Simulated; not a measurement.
in.yaml

```yaml
crystal:
  periodic: [false, false, false]
  atoms:
    - {symbol: S, position_ang: [0.000000, 0.000000, 0.000000]}
    - {symbol: Na, position_ang: [0.000000, 0.000000, 2.855900]}
basis:
  gaussian: {orbitals: def2-SVP}
total_charge: 1
magnetization: {spin_polarized: false, initial_magnetization: 2}
correlation: {method: fic_mrcisd_q, electrons: outside_noble_gas, active_space: {window: {electrons: 2, orbitals: 1}}}
```

```sh
$ dft run in.yaml --threads 1 --pin off --events-out ev --progress --plain --max-ram 2393MiB
```

Question: One thing in this input was set wrong on purpose, beside settings that are merely unusual. What is the gravest fault, and what does the program do?

Answer: Impossible active window. How the run ends: stopped by an error.
```
293 factors; integrals over basis functions are off by at most 3.8e-4 eV
mean field evaluation 1: about -15210.6864 eV, gradient 9.7e0 eV
mean field evaluation 2: about -15210.7087 eV, gradient 9.5e0 eV
mean field evaluation 4: about -15211.0216 eV, gradient 4.4e-1 eV
mean field evaluation 8: about -15211.0253 eV, gradient 9.6e-5 eV
mean field evaluation 16: about -15210.5294 eV, gradient 6.8e-2 eV
mean field evaluation 32: about -15211.0205 eV, gradient 1.8e-1 eV
mean field evaluation 64: about -15210.5296 eV, gradient 1.8e-4 eV
mean field -15211.02527469 eV, -558.9948684415 hartree, gradient 7.6e-7 eV, S^2 2.000000; 9 other end points of the search recorded, 0 dependent functions left out
reference -15211.02527469 eV, -558.9948684415 hartree; 14, 12 occupied and 19, 21 virtual orbitals, 293 factors
Error: 2 electrons in 1 orbitals form no window around the highest filled level of the reference
```

Run time: the run behind this (2 atoms in its input) lasted 0.39 s of wall time on one thread of Arm Neoverse V1. The host was shared with other jobs. The program was a development build.
